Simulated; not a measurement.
Input file for the program: R-B2PLYP/def2-TZVPPD on C2H4 (SMILES C=C) with ghost functions. Files ending in .json are basis or fitting sets from the Basis Set Exchange.

Input:
```yaml
crystal:
  periodic: [false, false, false]
  atoms:
    - {symbol: C, position_ang: [-0.12132725, 0.54401504, 4.25500551]}
    - {symbol: C, position_ang: [-0.27484835, -0.76454027, 4.10995739]}
    - {symbol: H, position_ang: [0.84364068, 0.98329581, 4.47632553]}
    - {symbol: H, position_ang: [-0.95335567, 1.22979179, 4.15158519]}
    - {symbol: H, position_ang: [-1.23884590, -1.20431235, 3.88508155]}
    - {symbol: H, position_ang: [0.55770881, -1.45021106, 4.21112109]}
basis:
  gaussian:
    orbitals: def2-TZVPPD.json
    ghost_atoms:
      - {symbol: Sb, position_ang: [0.61259536, -0.14056545, 0.64658477]}
      - {symbol: H, position_ang: [1.19548628, 0.48732085, -0.84521564]}
      - {symbol: H, position_ang: [1.97672594, 0.46651141, 1.48444945]}
      - {symbol: H, position_ang: [-0.28028033, 1.28752843, 0.95197356]}
hamiltonian:
  xc: {name: B2PLYP}
magnetization: {spin_polarized: false}
correlation: {electrons: outside_noble_gas}
scf: {lower_state_search: off}
```

The head of its log:

```
WARN dft: RAYON_NUM_THREADS=1 ignored (pool sized by the plan → 1); use --threads N
Functional definition: B2PLYP
these checks for a lower state are left out or cut short: stability, starts, cluster_reference, orbital_swaps, neighbouring_geometries, increment
integrals: 0.55 GiB planned
1417 factors; integrals over basis functions are off by at most 8.6e-4 eV
mean field: 1.09 GiB planned
mean field evaluation 1: about -2131.1185 eV, gradient 3.6e1 eV
mean field evaluation 2: about -2131.1198 eV, gradient 3.6e1 eV
mean field evaluation 4: about -2134.2205 eV, gradient 1.2e0 eV
mean field evaluation 8: about -2134.2246 eV, gradient 2.0e-3 eV
mean field -2134.22463800 eV, -78.4313088171 hartree, gradient 4.4e-6 eV, S^2 0.000000; 0 other end points of the search recorded, 0 dependent functions left out
2 core orbitals not correlated
reference -2134.22477432 eV, -78.4313138268 hartree; 6, 6 occupied and 241, 241 virtual orbitals, 1417 factors
```

Task: What total energy does the run end on?

Result: -78.5415 hartree.
